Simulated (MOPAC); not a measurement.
**C3H5Cl (allyl chloride) at PM3**

Wanted: a geometry optimisation of C3H5Cl (allyl chloride). 

The results are computed with MOPAC 23.2.5.

5 further runs of the same task are left out: 1 that didn't finish, 4 set aside as unsound or not needed.

### 1 The structure to begin with

The species is C3H5Cl (9 atoms), meant as a singlet with charge 0. As SMILES, `C=CCCl`. All atoms were displaced at random from a relaxed shape. The run starts from this shape.

Bond lengths: C1–C2 1.329 Å, C2–C3 1.465 Å, C3–Cl4 1.791 Å, C1–H5 1.067 Å, C1–H6 1.076 Å, C2–H7 1.078 Å, C3–H8 1.091 Å, C3–H9 1.110 Å. Some angles: C1–C2–C3 123.4°, C2–C3–Cl4 110.8°, C1–C2–H7 120.5°, C3–C2–H7 116.1°, C2–C1–H5 122.3°, C2–C1–H6 123.3°, C2–C3–H8 112.5°, C2–C3–H9 112.3°, Cl4–C3–H8 105.9°, Cl4–C3–H9 105.4°.

### 2 A geometry optimisation at PM3

job.mop reads:

```
PM3 DISP MULLIK GRADIENTS GNORM=0.05 EF CYCLES=300 AUX(PRECISION=6) T=10M THREADS=1
C3H5Cl

C     -0.291278     1.312444    -0.450009
C      0.395857     0.178356    -0.365718
C      0.091715    -0.877383     0.602758
Cl    -0.432331    -2.373942    -0.230669
H     -0.068516     2.060640    -1.176823
H     -1.122726     1.548066     0.191681
H      1.202370    -0.025785    -1.051594
H     -0.725096    -0.607235     1.272922
H      0.980100    -1.168174     1.201063
```

Command:

```sh
$ mopac job.mop
```

job.out:

```text
MOPAC v23.2.5
PM3 CALCULATION RESULTS
[...]
 *  GNORM      - EXIT WHEN GRADIENT NORM DROPS BELOW 0.050
[...]
           Empirical Formula: C3 H5 Cl  =     9 atoms
      MOLECULAR POINT GROUP   :   C1
[...]
 CYCLE:     1 TIME:   0.008 TIME LEFT: 10.00M  GRAD.:    37.125 HEAT:  4.113708
[...]
 CYCLE:    59 TIME:   0.000 TIME LEFT: 10.00M  GRAD.:     0.107 HEAT:  3.186213
[...]
     SCF FIELD WAS ACHIEVED
[...]
                              SUM =          3.18621 KCAL/MOL = FINAL HEAT OF FORMATION
          TOTAL ENERGY            =       -748.89852 EV
          ELECTRONIC ENERGY       =      -2153.14632 EV
          CORE-CORE REPULSION     =       1404.24780 EV
          COSMO AREA              =        111.80 SQUARE ANGSTROMS
          COSMO VOLUME            =         96.89 CUBIC ANGSTROMS
          GRADIENT NORM           =          0.10665          =       0.03555 PER ATOM
          IONIZATION POTENTIAL    =         10.320888 EV
          HOMO LUMO ENERGIES (EV) =        -10.321  0.510
          NO. OF FILLED LEVELS    =         12
          MOLECULAR WEIGHT        =         76.5255         POINT GROUP:  C1
[...]
                             CARTESIAN COORDINATES
   1    C       -0.261472422     1.335299711    -0.430826890
   2    C        0.346732091     0.155113944    -0.401326506
   3    C        0.047289810    -0.880921130     0.611930225
   4   Cl       -0.383016957    -2.391342615    -0.235114804
   5    H       -0.030131059     2.092207519    -1.174208740
   6    H       -1.029451129     1.629733968     0.279920875
   7    H        1.110383122    -0.112336800    -1.141960746
   8    H       -0.788157215    -0.606966712     1.280453982
   9    H        0.931064719    -1.078377734     1.244453053
           Empirical Formula: C3 H5 Cl  =     9 atoms
      MOLECULAR POINT GROUP   :   C1
[...]
              NET ATOMIC CHARGES AND DIPOLE CONTRIBUTIONS
  ATOM NO.   TYPE          CHARGE      No. of ELECS.   s-Pop       p-Pop
    1          C          -0.130422        4.1304     1.18220     2.94823
    2          C          -0.170212        4.1702     1.19545     2.97477
    3          C          -0.034894        4.0349     1.17646     2.85844
    4         Cl          -0.070574        7.0706     1.98283     5.08774
    5          H           0.082430        0.9176     0.91757
    6          H           0.082026        0.9180     0.91797
    7          H           0.111477        0.8885     0.88852
    8          H           0.064250        0.9357     0.93575
    9          H           0.065919        0.9341     0.93408
 DIPOLE           X         Y         Z       TOTAL
 POINT-CHG.     0.231     0.877     0.398     0.990
 HYBRID         0.118     0.442     0.247     0.520
 SUM            0.348     1.319     0.645     1.509
[...]
 * JOB ENDED NORMALLY *
[...]
```

Run time: 0.14 s. Hardware: 1 thread of Arm Neoverse N1, shared host.

The path in brief:

```
step  energy from the first frame kept (eV)  largest force (eV/Å)
   0                                 0.0000                0.7755
   3                                -0.0323                0.2622
   6                                -0.0365                0.1337
   9                                -0.0377                0.1115
  12                                -0.0381                0.0257
  15                                -0.0382                0.0131
  18                                -0.0383                0.0152
  21                                -0.0385                0.0094
  24                                -0.0390                0.0496
  27                                -0.0394                0.0276
  30                                -0.0399                0.0576
  33                                -0.0402                0.0301
  36                                -0.0402                0.0066
  39                                -0.0402                0.0042
  42                                -0.0402                0.0026
  45                                -0.0402                0.0028
  48                                -0.0402                0.0026
  51                                -0.0402                0.0044
  54                                -0.0402                0.0026
  57                                -0.0402                0.0026
  58                                -0.0402                0.0027
```

After the run. Bond lengths: C1–C2 1.328 Å, C2–C3 1.480 Å, C3–Cl4 1.784 Å, C1–H5 1.086 Å, C1–H6 1.087 Å, C2–H7 1.097 Å, C3–H8 1.105 Å, C3–H9 1.105 Å. Some angles: C1–C2–C3 123.0°, C2–C3–Cl4 108.4°, C1–C2–H7 121.4°, C3–C2–H7 115.6°, C2–C1–H5 122.5°, C2–C1–H6 123.3°, C2–C3–H8 113.2°, C2–C3–H9 110.8°, Cl4–C3–H8 108.4°, Cl4–C3–H9 108.3°.

### 3 Outcome

Level: PM3.

| quantity | value |
| --- | --- |
| total energy at the end | -27.52151 Eh |
| dipole moment | 1.51 D |
| HOMO energy | -10.32 eV |
| LUMO energy | 0.51 eV |
| HOMO–LUMO gap | 10.83 eV |
| heat of formation | 3.2 kcal/mol |

What this shows: At the final geometry: Bond lengths: C1–C2 1.328 Å, C2–C3 1.480 Å, C3–Cl4 1.784 Å, C1–H5 1.086 Å, C1–H6 1.087 Å, C2–H7 1.097 Å, C3–H8 1.105 Å, C3–H9 1.105 Å. Some angles: C1–C2–C3 123.0°, C2–C3–Cl4 108.4°, C1–C2–H7 121.4°, C3–C2–H7 115.6°, C2–C1–H5 122.5°, C2–C1–H6 123.3°, C2–C3–H8 113.2°, C2–C3–H9 110.8°, Cl4–C3–H8 108.4°, Cl4–C3–H9 108.3°. The optimisation took 58 steps and changed the energy by -0.040 eV. Mulliken charges run from -0.29 on C1 to +0.20 on H7.
